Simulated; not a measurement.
# One shape, several levels: doublet [S2F2]−

We compute a comparison of 6 runs (U-revPBE/STO-3G, U-wB97X/STO-3G, UHSE06/STO-3G, UPBE/STO-3G, RPA@PBE/STO-3G, UCCSDT/STO-3G) of doublet [S2F2]−. 

Program for the calculation: unnamed code.

55 further runs of the same task are left out: 15 that didn't finish, 40 set aside as unsound or not needed.

## (1) The molecule

[S2F2]−: 4 atoms, total charge -1, spin state doublet. As SMILES of the parent species, `FS(F)=S`. Geometry: relaxed at PBE0-D4/def2-TZVP. That shape belongs to the parent species and isn't relaxed for this state.

Bond lengths: F1–S2 1.606 Å, S2–F3 1.606 Å, S2–S4 1.859 Å. Angles: F1–S2–F3 92.0°, F1–S2–S4 107.9°, F3–S2–S4 107.9°.

## (2) The energy at U-revPBE/STO-3G (run 1)

File in.yaml:

```yaml
crystal:
  periodic: [false, false, false]
  atoms:
    - {symbol: F, position_ang: [0.734930, 0.336790, 1.199050]}
    - {symbol: S, position_ang: [-0.480890, -0.090070, 0.240730]}
    - {symbol: F, position_ang: [0.313460, -1.382440, -0.286190]}
    - {symbol: S, position_ang: [-0.567510, 1.135710, -1.153590]}
basis:
  gaussian: {orbitals: STO-3G}
total_charge: -1
magnetization: {spin_polarized: true, initial_magnetization: 1}
hamiltonian: {xc: {name: revPBE}}
accuracy: high
```

Command:

```bash
$ dft run in.yaml --threads 1 --pin off --max-ram 3480MiB --events-out events.jsonl --progress --plain --runs-dir runs
```

The program printed:

```text
Warning: RAYON_NUM_THREADS=1 ignored (pool sized by the plan → 1); use --threads N
Functional definition: revPBE
  name "revPBE"
  parameter kappa = 1.245
  parameter beta = 0.06672455060314922
  exchange = pbe_x(kappa = kappa, mu = beta*pi^2/3)
  correlation = pbe_c(beta = beta)
536 factors; integrals over basis functions are off by at most 2.7e-8 eV
mean field evaluation 1: about -26764.8219 eV, gradient 1.9e1 eV
mean field evaluation 2: about -26735.8247 eV, gradient 6.5e1 eV
mean field evaluation 4: about -26768.1844 eV, gradient 3.6e0 eV
mean field evaluation 8: about -26768.3025 eV, gradient 2.7e-1 eV
mean field evaluation 16: about -26768.3032 eV, gradient 1.7e-5 eV
mean field -26768.30316562 eV, -983.7169971290 hartree, gradient 6.3e-8 eV, S^2 0.751892; 0 other end points of the search recorded, 0 dependent functions left out
reference -26768.30316706 eV, -983.7169971821 hartree; 26, 25 occupied and 2, 3 virtual orbitals, 536 factors
Total energy: -26768.30316706 eV, -983.7169971821 hartree
```

It took 2.9 s on 1 thread of Arm Neoverse V1, shared host; peak memory 0.14 GiB.

## (3) A single-point energy at U-wB97X/STO-3G (run 2)

File run.yaml:

```yaml
crystal:
  periodic: [false, false, false]
  atoms:
    - {symbol: F, position_ang: [0.734930, 0.336790, 1.199050]}
    - {symbol: S, position_ang: [-0.480890, -0.090070, 0.240730]}
    - {symbol: F, position_ang: [0.313460, -1.382440, -0.286190]}
    - {symbol: S, position_ang: [-0.567510, 1.135710, -1.153590]}
basis:
  gaussian: {orbitals: STO-3G}
total_charge: -1
magnetization: {spin_polarized: true, initial_magnetization: 1}
hamiltonian: {xc: {name: wB97X}}
accuracy: high
```

Command:

```bash
$ dft run run.yaml --threads 1 --pin off --max-ram 3480MiB --events-out events.jsonl --progress --plain --runs-dir runs
```

The program printed:

```text
Warning: RAYON_NUM_THREADS=1 ignored (pool sized by the plan → 1); use --threads N
Functional definition: wB97X
  name "wB97X"
  parameter omega = 0.3/bohr
  parameter cx = 0.157706
  parameter cx1 = 0.726479
  parameter cx2 = 1.04760
  parameter cx3 = -5.70635
  parameter cx4 = 13.2794
  parameter css1 = -4.33879
  parameter css2 = 18.2308
  parameter css3 = -31.7430
  parameter css4 = 17.2901
  parameter cos1 = 2.37031
  parameter cos2 = -11.3995
  parameter cos3 = 6.58405
  parameter cos4 = -3.78132
  exchange = spin_sum(e_x_unif_sr(omega)*poly(b97_u_x, 1 - cx, cx1, cx2, cx3, cx4)) + cx*exact_x_sr(omega)
      + exact_x_lr(omega)
  correlation = spin_sum(e_c_pw_same_spin*poly(b97_u_same, 1, css1, css2, css3, css4))
      + integral(e_c_pw_opposite_spin*poly(b97_u_opposite, 1, cos1, cos2, cos3, cos4))
536 factors; integrals over basis functions are off by at most 2.7e-8 eV
161 factors; integrals over basis functions are off by at most 6.7e-10 eV
mean field evaluation 1: about -26770.1846 eV, gradient 1.9e1 eV
mean field evaluation 2: about -26772.9375 eV, gradient 7.4e0 eV
mean field evaluation 4: about -26773.3982 eV, gradient 2.5e-1 eV
mean field evaluation 8: about -26773.4410 eV, gradient 6.4e-3 eV
mean field evaluation 16: about -26773.4410 eV, gradient 1.7e-5 eV
mean field -26773.44102933 eV, -983.9058101378 hartree, gradient 2.1e-8 eV, S^2 0.759467; 0 other end points of the search recorded, 0 dependent functions left out
reference -26773.44102840 eV, -983.9058101035 hartree; 26, 25 occupied and 2, 3 virtual orbitals, 536 factors
Total energy: -26773.44102840 eV, -983.9058101035 hartree
```

It took 15 s on 1 thread of Arm Neoverse V1, shared host; peak memory 0.47 GiB.

Runs 3 to 5 aren't shown in full; the table further down has their settings and results.

## (4) A single-point energy at UCCSDT/STO-3G (run 6)

File input.yaml:

```yaml
crystal:
  periodic: [false, false, false]
  atoms:
    - {symbol: F, position_ang: [0.734930, 0.336790, 1.199050]}
    - {symbol: S, position_ang: [-0.480890, -0.090070, 0.240730]}
    - {symbol: F, position_ang: [0.313460, -1.382440, -0.286190]}
    - {symbol: S, position_ang: [-0.567510, 1.135710, -1.153590]}
basis:
  gaussian: {orbitals: STO-3G}
total_charge: -1
magnetization: {spin_polarized: true, initial_magnetization: 1}
correlation: {method: ccsdt, frozen_orbitals: {F: 1, S: 5}}
accuracy: high
scf: {omitted_lower_state_checks: [cluster_reference, increment]}
```

Command:

```bash
$ dft run input.yaml --threads 1 --pin off --max-ram 3480MiB --events-out events.jsonl --progress --plain --runs-dir runs
```

The program printed:

```text
Warning: RAYON_NUM_THREADS=1 ignored (pool sized by the plan → 1); use --threads N
[... 12 lines left out ...]
12 core orbitals not correlated: weight in the atoms' cores, before any rotation towards them, 1.000 or more for the frozen orbitals, at most 0.000 for the correlated occupied ones
[... 33 lines left out ...]
Total energy: -26723.21772692 eV, -982.0601378166 hartree
Checks for a lower state left out: cluster_reference, increment
```

Run time: 1.4 s. Hardware: 1 thread of Arm Neoverse V1, shared host; peak memory 0.099 GiB.

## (5) All runs side by side

| run | level | frozen core orbitals | energy (Eh) | ⟨S²⟩ | wall time |
| --- | --- | --- | --- | --- | --- |
| 1 | U-revPBE/STO-3G | – | -983.716997 | 0.752 | 2.9 s |
| 2 | U-wB97X/STO-3G | – | -983.905810 | 0.759 | 15 s |
| 3 | UHSE06/STO-3G | – | -983.497448 | 0.758 | 3.3 s |
| 4 | UPBE/STO-3G | – | -983.367190 | 0.752 | 2.9 s |
| 5 | RPA@PBE/STO-3G | 12 | -982.109038 | 0.752 | 3.3 s |
| 6 | UCCSDT/STO-3G | 12 | -982.060138 | 0.802 | 1.4 s |

## (6) Results

| quantity | value |
| --- | --- |
| run 6: total energy | -982.06014 Eh |
| run 6: correlation energy (12 core orbitals frozen) | -78.1 mEh |
| run 6: ⟨S²⟩ of the reference determinant | 0.802 |
| run 6: T1 diagnostic | 0.015 |

In words: Totals of different functionals can't be ranked against each other. In runs 1, 2, 3, 4, 5, 6 the basis is minimal, so the values are rough. All runs together took 29 s, the longest 15 s.
